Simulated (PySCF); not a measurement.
1,3-Cyclopentadiene, C₅H₆, SMILES C1=CCC=C1, point group C2v.

Force field and properties: PBE0/pcSseg-1 (PySCF, grid level 2). Vibrational terms come from second-order perturbation theory with semi-diagonal cubic constants, by steps of ±0.6 along the normal coordinates of each isotopologue. The parent has the commonest isotopes.

Equilibrium geometry (Å):

```
atom        x        y        z
  C1   0.4915   1.1891  -0.2228
  C2  -0.8090   0.8634  -0.1208
  C3  -0.9262  -0.6064   0.1249
  C4   0.4948  -1.0696   0.1482
  C5   1.3037  -0.0151  -0.0553
  H6   0.8907   2.1835  -0.4011
  H7  -1.6552   1.5384  -0.2001
  H8  -1.5101  -1.1096  -0.6615
  H9  -1.4462  -0.8255   1.0705
 H10   0.7984  -2.0996   0.3062
 H11   2.3891  -0.0380  -0.0919
```

Give the equilibrium and ground-state rotational constants (MHz) of parent; ²H at 8.


```csv
species,Ae,Be,Ce,A0,B0,C0,Δ0 (u Å²),harmonic ZPE (cm⁻¹)
parent,8522.3,8294.6,4315,8467.5,8236.2,4284.8,-3.097,20368
²H at 8,8197.9,7945.2,4186.7,8140.1,7893.5,4157,-4.538,19679
```

Δ0 = Ic − Ia − Ib from the ground-state constants.

How is the parent's vibrational correction B0 − Be made up?


```json
{"axis": "a", "harmonic": "10.6", "Coriolis": "-8.53", "cubic": "-56.9", "total (MHz)": "-54.8"}
{"axis": "b", "harmonic": "10.8", "Coriolis": "-6.53", "cubic": "-62.7", "total (MHz)": "-58.4"}
{"axis": "c", "harmonic": "1.81", "Coriolis": "-1.08", "cubic": "-31", "total (MHz)": "-30.3"}
```

And its quartic centrifugal distortion constants from the harmonic force field?

Asymmetric top, A reduction, IIIr representation: ΔJ = 2.63 kHz, ΔJK = -3.93 kHz, ΔK = 1.61 kHz, δJ = -0.0381 kHz, δK = 0.46 kHz.

Run time: the PySCF run behind this (11 atoms in its input) took 27 min of wall time on one thread of Arm Neoverse V1, with a peak memory of 0.63 GiB. The host was shared, so the time is rough.
